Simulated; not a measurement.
Job for the program: R-CCSD(T)/aug-cc-pV(D+d)Z on H2S (SMILES S) with ghost functions. Files ending in .json are basis or fitting sets from the Basis Set Exchange.

Input:
```yaml
crystal:
  periodic: [false, false, false]
  atoms:
    - {symbol: S, position_ang: [0.30147235, -0.70276276, 2.77094753]}
    - {symbol: H, position_ang: [-1.00857734, -0.49894135, 2.98969856]}
    - {symbol: H, position_ang: [0.61025339, 0.57805279, 3.03505581]}
basis:
  gaussian:
    orbitals: aug-cc-pV_D+d_Z.json
    ghost_atoms:
      - {symbol: F, position_ang: [0.00360347, -0.14085454, -0.34291483]}
      - {symbol: H, position_ang: [0.12754265, -0.35383949, 0.56339649]}
magnetization: {spin_polarized: false}
correlation: {method: ccsd_t, electrons: outside_noble_gas}
scf: {lower_state_search: off}
```

Program output:

```
WARN dft: RAYON_NUM_THREADS=1 ignored (pool sized by the plan → 1); use --threads N
Functional definition: HF
these checks for a lower state are left out or cut short: stability, starts, cluster_reference, orbital_swaps, neighbouring_geometries, increment
integrals: 0.06 GiB planned
693 factors; integrals over basis functions are off by at most 9.4e-4 eV
mean field: 0.12 GiB planned
mean field evaluation 1: about -10848.6833 eV, gradient 1.1e1 eV
mean field evaluation 2: about -10848.6832 eV, gradient 1.1e1 eV
mean field evaluation 4: about -10849.2377 eV, gradient 1.3e0 eV
mean field evaluation 8: about -10849.2505 eV, gradient 4.9e-4 eV
mean field -10849.25048427 eV, -398.7026014108 hartree, gradient 1.5e-6 eV, S^2 0.000000; 0 other end points of the search recorded, 0 dependent functions left out
5 core orbitals not correlated
reference -10849.25048427 eV, -398.7026014108 hartree; 4, 4 occupied and 73, 73 virtual orbitals, 693 factors
second order -4.28514583 eV of doubles, -0.00000000 eV of singles
coupled cluster: 0.20 GiB planned
cycle   1  -4.76849217 eV  change   -4.8e-1 eV  update   4.9e-2
cycle   2  -4.92508834 eV  change   -1.6e-1 eV  update   1.6e-2
cycle   3  -4.93516735 eV  change   -1.0e-2 eV  update   3.9e-3
cycle   4  -4.93478157 eV  change    3.9e-4 eV  update   1.1e-3
cycle   5  -4.93439311 eV  change    3.9e-4 eV  update   2.9e-4
cycle   6  -4.93433367 eV  change    5.9e-5 eV  update   9.1e-5
cycle   7  -4.93433464 eV  change   -9.7e-7 eV  update   3.0e-5
cycle   8  -4.93433647 eV  change   -1.8e-6 eV  update   1.0e-5
cycle   9  -4.93433413 eV  change    2.3e-6 eV  update   3.3e-6
perturbative correction -0.14379510 eV, -0.0052843726 hartree
Total energy: -10854.32861350 eV, -398.8892192179 hartree
Checks for a lower state left out: stability, starts, cluster_reference, orbital_swaps, neighbouring_geometries, increment
```

Self-consistency was reached.

Cost: around 3 core-seconds (rough).
